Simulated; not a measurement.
Compare A (`C#CCNC#C`) with its isomer B (`c1ccncc1`).

Program: an electronic-structure code. Geometries: PBE0-D4/def2-TZVP. ΔE: electronic, gas phase. CCSD(T)/CBS is the MP2 limit (def2-TZVPP, def2-QZVPP) plus CCSD(T) − MP2 in def2-TZVPP, frozen cores. DFT in def2-TZVPP. B3LYP here is the variant with VWN-RPA as its local correlation; programs differ in this. One conformer a species, not always the lowest.

A:

```xyz
11

C     2.327    0.641    0.562
C     1.483    0.035   -0.039
C     0.443   -0.667   -0.782
N    -0.824    0.052   -0.871
C    -1.585    0.110    0.232
C    -2.288    0.108    1.207
H     3.072    1.174    1.103
H     0.790   -0.866   -1.800
H     0.242   -1.635   -0.318
H    -0.749    0.932   -1.362
H    -2.910    0.115    2.068
```

B:

Z-matrix (Å, degrees):
```
C
C 1 1.385
C 1 1.385 2 118.5
H 1 1.084 2 120.7 3 -180.0
C 2 1.387 1 118.4 3 -0.0
H 2 1.083 1 121.3 3 180.0
C 3 1.387 1 118.4 2 0.0
H 3 1.083 1 121.3 2 180.0
N 5 1.328 2 123.7 1 0.0
H 5 1.087 2 120.2 1 -180.0
H 7 1.087 3 120.2 1 180.0
```

Problem. Which isomer does CCSD(T)/CBS put lower? Give the gap. (Estimate.)

Solution. Computed: B, by 381.7 kJ/mol.

Problem. Give E(B) − E(A) in kJ/mol with CCSD(T)/def2-TZVPP, B3LYP-D4, CCSD/def2-TZVPP, PBE-D4, HF/def2-TZVPP, PBE0-D4, ωB97M-V. (An estimate is asked.)

Solution. The program gave: CCSD(T)/def2-TZVPP -384.4, B3LYP-D4 -395.3, CCSD/def2-TZVPP -376.0, PBE-D4 -408.2, HF/def2-TZVPP -374.2, PBE0-D4 -417.9, ωB97M-V -388.9. None reverses the order clearly.

Largest T1 diagnostic: 0.013.

From PBE to PBE0 (25 % exact exchange), in def2-TZVPP and without D4, E(B) − E(A) moves by −10.8 kJ/mol. The D4 term adds −8.5 kJ/mol with B3LYP and −3.9 kJ/mol with PBE0; it sums over pairs of atoms, weighted by their polarisabilities, and B3LYP, whose exchange is more repulsive, gets the larger term.

Wall times of runs on species here (11 atoms): PBE-D4/def2-TZVPP single point (2 runs), 2.4 to 4 s each; B3LYP-D4/def2-TZVPP single point (2 runs), 4.4 to 7 s each; wB97M-V/def2-TZVPP single point (2 runs), 11 to 18 s each; PBE0-D4/def2-TZVP relaxation (2 runs), 25 to 31 s each; MP2/def2-QZVPP single point (2 runs), 23 to 44 s each; PBE0-D4/def2-TZVP vibrational analysis, 4.3 min. They ran on 4 threads of Arm Neoverse N1 or Arm Neoverse V1. The hosts were shared, and the program was a development build.
